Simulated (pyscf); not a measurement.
Multi-bond step: HO–SiH₃ (SMILES O[SiH3]) + HO–Ga(OH)–F (SMILES [OH][Ga]([OH])[F]) → HO–SiH₂–O–Ga(OH)–F (SMILES O[SiH2][O][Ga]([OH])[F]) + H₂ (SMILES [H][H])

Gas phase, singlet surface, charge 0. Bonds broken: O1–H5, Ga2–O7, Si8–H10. Bonds formed: O1–Ga2, H5–H10, O7–Si8. PySCF, gas phase, ωB97X-D3(BJ)/def2-SVP geometries.

Transition state (Å):

```xyz
12

O      0.2327    -1.1343     0.0348
Ga     0.5810     0.7283     0.1270
O      1.9302     1.2863     1.1318
F      0.2325     1.5653    -1.3719
H     -0.1341    -2.2368    -0.2732
H      2.2014     0.6604     1.8116
O     -1.1733     0.5432     0.9965
Si    -1.4120    -1.2372     0.5473
H     -1.8872     1.1815     0.8856
H     -1.0315    -2.8179    -0.1439
H     -2.5442    -1.0452    -0.3884
H     -1.7319    -1.7812     1.8839
```

One imaginary mode, 1560i cm⁻¹; descent along it reached the two sides named, in the forms told below.

```tsv
bond	change	reactant side (Å)	saddle	product side
O1–H5	breaks	0.964	1.202	2.6
Ga2–O7	breaks	1.857	1.967	2.116
Si8–H10	breaks	1.513	1.767	3.1
O1–Ga2	forms	1.969	1.897	1.851
H5–H10	forms	2.399	1.077	0.761
O7–Si8	forms	2.162	1.852	1.750
```

Electronic energies relative to the separated reactants (eV):

```tsv
level	barrier	reaction energy	reverse barrier
ωB97X-D3(BJ)/def2-TZVP	0.20	-1.40	1.59
PBE/def2-TZVP	0.30	-1.07	1.37
r²SCAN/def2-TZVP	0.15	-1.31	1.46
B3LYP-D3(BJ)/def2-TZVP	0.39	-1.20	1.59
PBE0-D3(BJ)/def2-TZVP	0.21	-1.19	1.40
M06-2X/def2-TZVP	0.16	-1.46	1.62
ωB97M-D3(BJ)/def2-TZVP	0.34	-1.23	1.57
HF/def2-TZVP	1.09	-1.10	2.19
```

With ωB97M-D3(BJ)/def2-TZVP energies and thermal terms (ideal gas, 1 atm, RRHO with modes under 100 cm⁻¹ raised to 100, one conformer, R ln 2 for chiral ones without a mode under 150 cm⁻¹), in eV:

| T (K) | ΔH‡ | ΔG‡ | ΔH | ΔG |
|---|---|---|---|---|
| 298 | 0.27 | 0.85 | -1.33 | -1.13 |
| 600 | 0.28 | 1.44 | -1.28 | -0.95 |
| 900 | 0.31 | 2.01 | -1.24 | -0.80 |
| 1200 | 0.34 | 2.58 | -1.21 | -0.65 |

On the reactant side the descent ends in an adduct with a Ga–O, O–Si contact, 0.94 eV under the separated species and 1.14 eV under the saddle at ωB97X-D3(BJ)/def2-TZVP. On the product side the descent ends in an adduct with a Ga–O, Ga–Si contact, 0.05 eV under the separated species and 1.64 eV under the saddle at ωB97X-D3(BJ)/def2-TZVP. What is counted as formed (Ga–O, O–Si) is already present as a longer contact in the reactant adduct; forming that adduct is a step of its own. What is counted as broken (Ga–O) persists as a longer contact in the product adduct, and the separated product keeps such a contact too; parting that adduct only releases H₂. At the saddle there is also a short H–Si contact that neither side keeps. HO–SiH₂–O–Ga(OH)–F is closed into a four-membered Ga–O–Si–O ring by a dative Ga–O contact; the short Ga–Si distance across the ring is no bond of its own. One saddle was located; it need not be the lowest between these sides. Elements up to Kr have no core potential and no relativistic terms here.
